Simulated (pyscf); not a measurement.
A first-order saddle from PySCF, ωB97X-D3(BJ)/def2-SVP:

```
Zn
O 1 1.7878
H 2 0.9631 1 113.96
Cl 1 2.3775 2 127.11 3 -178.36
H 4 1.5649 1 66.99 2 -179.20
Se 5 1.7848 4 146.72 1 0.21
H 6 1.4679 5 92.38 4 90.53
```
Charge 0, spin multiplicity 1.

Surface: singlet, charge 0. Lowest wavenumbers (cm⁻¹): 745i, 104, 122, 203, 243.

What reaction is this the transition state of?

HO–Zn–Cl (SMILES [OH][Zn][Cl]) + H₂Se (SMILES [SeH2]) ⇌ HO–Zn–SeH (SMILES [OH][Zn][SeH]) + HCl (SMILES Cl), a four-centre exchange read from left to right: Cl–Zn, H–Se broken and Se–Zn, Cl–H formed. At ωB97M-D3(BJ)/def2-TZVP it lies +34.4 kJ/mol from the left side and +15.0 kJ/mol from the right (each side as separated species at their lowest minima found). On the reactant side the descent ends in an adduct with a Se–Zn contact, 45.7 kJ/mol under the separated species and 61.3 kJ/mol under the saddle at ωB97X-D3(BJ)/def2-TZVP. On the product side the descent ends in a complex, 26.3 kJ/mol under the separated species and 28.4 kJ/mol under the saddle at ωB97X-D3(BJ)/def2-TZVP. What is counted as formed (Se–Zn) is already present as a longer contact in the reactant adduct; forming that adduct is a step of its own. At ωB97X-D3(BJ)/def2-TZVP the barrier from the zero used here is 15.5 kJ/mol. One saddle was located; it need not be the lowest between these sides. Elements up to Kr have no core potential and no relativistic terms here.
